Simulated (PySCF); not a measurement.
**One shape, several levels: triplet C3H7N**

Wanted: a comparison of 6 runs (UB2PLYP/cc-pVDZ, UB3LYP/cc-pVDZ, UBHLYP/cc-pVDZ, UCAM-B3LYP/cc-pVDZ, UM06-2X/cc-pVDZ, UPBE0/cc-pVDZ) of triplet C3H7N. 

The results are computed with PySCF 2.14.0.

1 further run of the same task is left out (set aside as unsound or not needed).

**1. The molecule**

The species is C3H7N (11 atoms), meant as a triplet with charge 0. SMILES of the parent species: `C1CNC1`. The shape is that of a PBE0-D4/def2-TZVP optimisation. That shape belongs to the parent species and isn't relaxed for this state.

Bond lengths: C1–C2 1.537 Å, C2–N3 1.472 Å, C1–C4 1.537 Å, N3–C4 1.472 Å, C1–H5 1.090 Å, C1–H6 1.089 Å, C2–H7 1.099 Å, C2–H8 1.093 Å, N3–H9 1.012 Å, C4–H10 1.099 Å, C4–H11 1.093 Å. Some angles: C1–C2–N3 88.6°, C2–C1–C4 85.6°, C2–N3–C4 90.4°, C1–C4–N3 88.6°, C1–C2–H7 111.6°, C1–C2–H8 118.0°, N3–C2–H7 114.1°, N3–C2–H8 114.8°, C2–C1–H5 112.1°, C2–C1–H6 117.8°.

**2. The energy at UB2PLYP/cc-pVDZ (run 1)**

Contents of job.py:

```python
from pyscf import gto, dft, mp

mol = gto.M(
    atom='''
C   -0.695400   0.475810  -0.497970
C   -0.594330  -0.329730   0.806540
N    0.647910  -0.931170   0.296130
C    0.802540   0.175340  -0.661540
H   -1.300640  -0.032390  -1.248690
H   -0.999030   1.519150  -0.427920
H   -0.450250   0.325550   1.676690
H   -1.391130  -1.043390   1.031510
H    1.395250  -1.041810   0.969150
H    1.423960   1.003210  -0.293070
H    1.161100  -0.120580  -1.650830
''',
    spin=2,
    max_memory=1860,
    basis='cc-pvdz',
    verbose=4,
)

mf = dft.UKS(mol, xc='0.53*HF + 0.47*B88, 0.73*LYP')
mf.grids.level = 5
mf.conv_tol = 1e-10
mf.kernel()
if not mf.converged:
    mf = mf.newton().run(mf.mo_coeff, mf.mo_occ)

pt = mp.MP2(mf, frozen=4).run()
e_final = mf.e_tot + 0.27 * pt.e_corr
print('PT2 part  %.8f' % (0.27 * pt.e_corr))
print(f'total energy: {e_final:.8f} hartree')
```

Started as:

```console
$ OMP_NUM_THREADS=1 python job.py
```

Log:

```text
PySCF version 2.14.0

[... 62 lines left out ...]
[... the frontier-level lines of each cycle are left out ...]
[... 11 lines left out ...]
[... 11 lines left out ...]
[... 11 lines left out ...]
[... 11 lines left out ...]
[... 11 lines left out ...]
[... 11 lines left out ...]
[... 5 lines left out ...]

cycle= 14 E= -172.616903711682  delta_E= -1.05e-09  |g|= 1e-05  |ddm|= 0.00078


cycle= 15 E= -172.616903712013  delta_E= -3.31e-10  |g|= 4.04e-06  |ddm|= 0.000279


cycle= 16 E= -172.616903712092  delta_E= -7.9e-11  |g|= 1.46e-06  |ddm|= 0.000142


Extra cycle  E= -172.616903712097  delta_E= -5.68e-12  |g|= 8.69e-07  |ddm|= 2.76e-05
converged SCF energy = -172.616903712097  <S^2> = 2.0066036  2S+1 = 3.0043991

******** <class 'pyscf.mp.ump2.UMP2'> ********
nocc = (np.int64(13), np.int64(11)), nmo = (87, 87)
frozen orbitals 4
E(UMP2) = -173.321483782918  E_corr = -0.704580070820729
E(SCS-UMP2) = -173.309803641885  E_corr = -0.692899929787893
E_corr(same-spin) = -0.176072486765749
E_corr(oppo-spin) = -0.52850758405498
PT2 part  -0.19023662
total energy: -172.80714033 hartree
```

Wall time 38 s (1 thread of Intel Xeon Platinum 8488C (Sapphire Rapids), shared host); peak memory 0.48 GiB.

**3. A single-point energy at UB3LYP/cc-pVDZ (run 2)**

Contents of start.xyz:

```xyz
11

C     -0.695400     0.475810    -0.497970
C     -0.594330    -0.329730     0.806540
N      0.647910    -0.931170     0.296130
C      0.802540     0.175340    -0.661540
H     -1.300640    -0.032390    -1.248690
H     -0.999030     1.519150    -0.427920
H     -0.450250     0.325550     1.676690
H     -1.391130    -1.043390     1.031510
H      1.395250    -1.041810     0.969150
H      1.423960     1.003210    -0.293070
H      1.161100    -0.120580    -1.650830
```

Contents of run.py:

```python
from pyscf import gto, dft

system = gto.M(
    atom='start.xyz',
    verbose=4,
    spin=2,
    max_memory=1860,
    basis='cc-pvdz',
)

mf = dft.UKS(system, xc='b3lyp')
mf.conv_tol = 1e-10
mf.grids.level = 5
mf.kernel()
if not mf.converged:
    mf = mf.newton().run(mf.mo_coeff, mf.mo_occ)

etot = mf.e_tot
print('Final energy', etot)
```

Started as:

```console
$ OMP_NUM_THREADS=1 python run.py
```

Log:

```text
PySCF version 2.14.0

[... 60 lines left out ...]
[... the frontier-level lines of each cycle are left out ...]
[... 5 lines left out ...]
[... 5 lines left out ...]
[... 5 lines left out ...]
[... 5 lines left out ...]
[... 5 lines left out ...]
[... 5 lines left out ...]
[... 5 lines left out ...]
[... 5 lines left out ...]
[... 5 lines left out ...]
[... 5 lines left out ...]

cycle= 11 E= -173.014258389502  delta_E= -3.93e-08  |g|= 2.07e-05  |ddm|= 0.00552


cycle= 12 E= -173.014258390702  delta_E= -1.2e-09  |g|= 2.11e-05  |ddm|= 0.000661


cycle= 13 E= -173.014258391541  delta_E= -8.39e-10  |g|= 3.85e-06  |ddm|= 0.000881


cycle= 14 E= -173.014258391557  delta_E= -1.59e-11  |g|= 8.95e-07  |ddm|= 4.47e-05


Extra cycle  E= -173.014258391558  delta_E= -6.82e-13  |g|= 8.53e-07  |ddm|= 1.64e-05
converged SCF energy = -173.014258391558  <S^2> = 2.0038992  2S+1 = 3.0025983
Final energy -173.01425839155795
```

Wall time 34 s (1 thread of Intel Xeon Platinum 8488C (Sapphire Rapids), shared host); peak memory 0.48 GiB.

Runs 3 to 5 aren't shown in full; the table further down has their settings and results.

**4. A single-point energy at UPBE0/cc-pVDZ (run 6)**

Contents of run.py:

```python
from pyscf import gto, dft

mol = gto.M(
    atom='''
C       -0.695400       0.475810      -0.497970
C       -0.594330      -0.329730       0.806540
N        0.647910      -0.931170       0.296130
C        0.802540       0.175340      -0.661540
H       -1.300640      -0.032390      -1.248690
H       -0.999030       1.519150      -0.427920
H       -0.450250       0.325550       1.676690
H       -1.391130      -1.043390       1.031510
H        1.395250      -1.041810       0.969150
H        1.423960       1.003210      -0.293070
H        1.161100      -0.120580      -1.650830
''',
    basis='cc-pvdz',
    max_memory=1860,
    spin=2,
    verbose=3,
)

mf = dft.UKS(mol)
mf.xc = 'pbe0'
mf.grids.level = 5
mf.conv_tol = 1e-10
mf.kernel()
if not mf.converged:
    mf = mf.newton().run(mf.mo_coeff, mf.mo_occ)

e_tot = mf.e_tot
print('E = %.10f Eh' % e_tot)
```

Started as:

```console
$ OMP_NUM_THREADS=1 python run.py
```

Log:

```text
WARN: HOMO 0.0218471806096909 >= LUMO -0.276613337592428

WARN: HOMO -0.0223895023475613 >= LUMO -0.212626421704382

WARN: HOMO -0.0146795016159635 >= LUMO -0.179455785303976

WARN: HOMO -0.0209365926298619 >= LUMO -0.187069485980097

WARN: HOMO -0.0209800032805889 >= LUMO -0.17890616233083

WARN: HOMO -0.0208818019511487 >= LUMO -0.176884513629762

WARN: HOMO -0.0208657235142784 >= LUMO -0.176202942126489

WARN: HOMO -0.0207604695979011 >= LUMO -0.175954465156669

WARN: HOMO -0.0207503054336806 >= LUMO -0.175905358909337

WARN: HOMO -0.0207262200886564 >= LUMO -0.175845426234833

WARN: HOMO -0.0207129317807939 >= LUMO -0.17580292124479

WARN: HOMO -0.0207102117685602 >= LUMO -0.175792432286415

WARN: HOMO -0.020706338954128 >= LUMO -0.17577987251789

WARN: HOMO -0.0207074035676422 >= LUMO -0.175781843433945

WARN: HOMO -0.0207068026764246 >= LUMO -0.175780423725323

converged SCF energy = -172.809730845621  <S^2> = 2.0047161  2S+1 = 3.0031424
E = -172.8097308456 Eh
```

Wall time 33 s (1 thread of Intel Xeon Platinum 8488C (Sapphire Rapids), shared host); peak memory 0.48 GiB.

**5. The series**

| run | level | frozen core orbitals | energy (Eh) | dipole moment (D) | HOMO energy (eV) | ⟨S²⟩ | wall time |
| --- | --- | --- | --- | --- | --- | --- | --- |
| 1 | UB2PLYP/cc-pVDZ | 4 | -172.807140 | 3.47 | -0.92 | 2.007 | 38 s |
| 2 | UB3LYP/cc-pVDZ | – | -173.014258 | 2.89 | -0.41 | 2.004 | 34 s |
| 3 | UBHLYP/cc-pVDZ | – | -172.895478 | 3.33 | -0.96 | 2.006 | 37 s |
| 4 | UCAM-B3LYP/cc-pVDZ | – | -172.906294 | 3.21 | -1.41 | 2.004 | 56 s |
| 5 | UM06-2X/cc-pVDZ | – | -172.920402 | 3.16 | -1.23 | 2.004 | 71 s |
| 6 | UPBE0/cc-pVDZ | – | -172.809731 | 3.12 | -0.56 | 2.005 | 33 s |

**6. Results**

```
                                 quantity          value
                      run 6: total energy  -172.80973 Eh
                     run 6: dipole moment         3.12 D
run 6: HOMO energy (highest over α and β)       -0.56 eV
                              run 6: ⟨S²⟩          2.005
```

In words: The dipole moment (its size) runs from 2.89 D (UB3LYP/cc-pVDZ) to 3.47 D (UB2PLYP/cc-pVDZ). A double hybrid's value is that of its SCF part. Totals of different functionals can't be ranked against each other. All runs together took 4.5 min, the longest 71 s.
